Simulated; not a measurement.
Two structures, one formula

The two ends of one reaction step of C2H6FNO, singlet (PBE0-D4/def2-TZVP).

A:

```tsv
atom	x (Å)	y (Å)	z (Å)
H1	0.2174	-0.4896	1.5579
C2	0.4882	-0.7590	0.5375
C3	-0.2565	0.1286	-0.4161
N4	-0.7962	-0.4586	-1.4974
O5	-0.3614	1.3376	-0.2413
H6	0.2358	1.8755	1.1163
F7	0.6130	2.0743	1.9724
H8	1.5568	-0.5597	0.4298
H9	0.3044	-1.8195	0.3664
H10	-1.2828	0.1150	-2.1653
H11	-0.7187	-1.4447	-1.6601
```

B:

```xyz
11
angstrom
H 0.0319 0.2574 1.7623
C 0.7125 -0.7502 0.3326
C 0.0328 0.0445 -0.5323
N -0.8694 -0.3784 -1.4499
O 0.1785 1.3787 -0.5889
H 0.5065 1.6880 0.2658
F -0.0629 1.0582 2.2781
H 1.6366 -0.3944 0.7698
H 0.5259 -1.8148 0.3453
H -1.5961 0.2663 -1.7099
H -1.0963 -1.3553 -1.4729
```

Program: an electronic-structure code. Basis: def2-TZVPP. Cores are frozen in the correlated methods. B3LYP uses VWN-RPA correlation.

(1) Which structure is lower at CCSD(T), and by how much? (An estimate is asked for; the value comes from the calculation.)

T1 diagnostic: at most 0.014.

## Answers

(1) The calculation gives: A, by 123.2 kJ/mol (electronic energy, against the other). By their contacts, A is a complex of C₂H₅NO (CC(N)=O) + HF and B is a complex of C₂H₅NO (C=C(N)O) + HF.

All methods give the same order:

| method | E(B) − E(A) (kJ/mol) |
| --- | --- |
| SPW92 | 104.3 |
| PBE-D4 | 115.1 |
| BLYP-D4 | 119.8 |
| r2SCAN-D4 | 117.8 |
| B97M-V | 120.1 |
| PBE0-D4 | 117.8 |
| B3LYP-D4 | 121.7 |
| r2SCAN0-D4 | 119.2 |
| BHLYP-D4 | 126.2 |
| CAM-B3LYP-D4 | 124.0 |
| wB97X-V | 126.3 |
| wB97M-V | 118.9 |
| B2PLYP | 124.9 |
| PBE-QIDH | 122.6 |
| RPA on PBE | 125.2 |
| HF | 139.8 |
| MP2 | 122.3 |
| CCSD | 125.2 |
| CCSD(T) | 123.2 |

For scale, one of the runs: CCSD(T)/def2-TZVPP, 239 basis functions (an equivalent command: `dft run in.yaml --threads 4`). Hardware: 4 CPU threads, shared host. Wall time 2.5 min; peak host memory 5 GiB.
